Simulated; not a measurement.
CH$_{4}$S, charge -1, doublet, at the geometry of the source list (a state made from the parent by changing its charge; the spin is typed, not shown lowest) (a gas-phase anion, which may not be bound at this level); CCSD(T)/def2-SVP run with an electronic-structure code.

The input:
Input:
```yaml
crystal:
  periodic: [false, false, false]
  atoms:
    - {symbol: C, position_ang: [-0.50390000, -0.01360000, 0.01140000]}
    - {symbol: S, position_ang: [1.12520000, 0.78930000, -0.10180000]}
    - {symbol: H, position_ang: [-0.59580000, -0.52580000, 0.96380000]}
    - {symbol: H, position_ang: [-1.23950000, 0.78140000, -0.05410000]}
    - {symbol: H, position_ang: [-0.63110000, -0.70500000, -0.81550000]}
    - {symbol: H, position_ang: [1.84520000, -0.32630000, -0.00380000]}
basis:
  gaussian:
    orbitals: def2-SVP
total_charge: -1
magnetization: {spin_polarized: true, initial_magnetization: 1}
correlation: {method: ccsd_t}
```

What the program printed (banner, timings and long lists left out):

```
Functional definition: HF
515 factors; integrals over basis functions are off by at most 1.2e-3 eV
mean field evaluation 1: about -11901.3541 eV, gradient 1.3e1 eV
mean field evaluation 2: about -11901.3627 eV, gradient 1.3e1 eV
mean field evaluation 4: about -11902.5255 eV, gradient 1.5e0 eV
mean field evaluation 8: about -11902.5656 eV, gradient 3.0e-1 eV
mean field evaluation 16: about -11901.3544 eV, gradient 1.3e1 eV
mean field evaluation 32: about -11902.5972 eV, gradient 7.2e-3 eV
mean field evaluation 64: about -11901.5070 eV, gradient 1.7e-1 eV
mean field evaluation 96: about -11900.3589 eV, gradient 1.0e-1 eV
mean field evaluation 128: about -11900.3544 eV, gradient 4.5e-1 eV
a density is far from that of the atoms, so the factors are made again for it
547 factors; integrals over basis functions are off by at most 1.6e-3 eV
mean field evaluation 160: about -11902.5510 eV, gradient 4.8e-1 eV
mean field evaluation 192: about -11902.5973 eV, gradient 1.3e-4 eV
mean field evaluation 224: about -11901.5106 eV, gradient 1.6e-2 eV
mean field evaluation 256: about -11900.3552 eV, gradient 1.2e-2 eV
mean field evaluation 288: about -11900.5124 eV, gradient 8.6e-1 eV
mean field -11902.59732676 eV, -437.4123838883 hartree, gradient 2.2e-6 eV, S^2 0.758800; 7 other end points of the search recorded, 0 dependent functions left out
determinant -11902.59732676 eV, -437.4123838883 hartree, with singles and doubles -11911.72050592 eV, -437.7476545384 hartree
determinant -11901.51065621 eV, -437.3724494821 hartree, with singles and doubles -11910.63279102 eV, -437.7076817533 hartree
determinant -11900.35523127 eV, -437.3299883987 hartree, with singles and doubles -11909.32852491 eV, -437.6597508575 hartree
6 core orbitals not correlated
reference -11902.59732676 eV, -437.4123838883 hartree; 8, 7 occupied and 38, 39 virtual orbitals, 547 factors
second order -8.22573113 eV of doubles, -0.00000000 eV of singles
cycle   1  -9.12322196 eV  change   -4.3e-5 eV  update   2.9e-3
cycle   2  -9.12359293 eV  change   -3.7e-4 eV  update   2.3e-3
cycle   3  -9.12259128 eV  change    1.0e-3 eV  update   1.6e-3
cycle   4  -9.12250357 eV  change    8.8e-5 eV  update   1.0e-3
cycle   5  -9.12392989 eV  change   -1.4e-3 eV  update   3.2e-4
cycle   6  -9.12410269 eV  change   -1.7e-4 eV  update   1.6e-4
cycle   7  -9.12396582 eV  change    1.4e-4 eV  update   9.3e-5
cycle   8  -9.12399191 eV  change   -2.6e-5 eV  update   4.4e-5
cycle   9  -9.12402638 eV  change   -3.4e-5 eV  update   1.9e-5
cycle  10  -9.12403300 eV  change   -6.6e-6 eV  update   5.3e-6
perturbative correction -0.27453380 eV, -0.0100889309 hartree
Total energy: -11911.99589356 eV, -437.7577748475 hartree
```
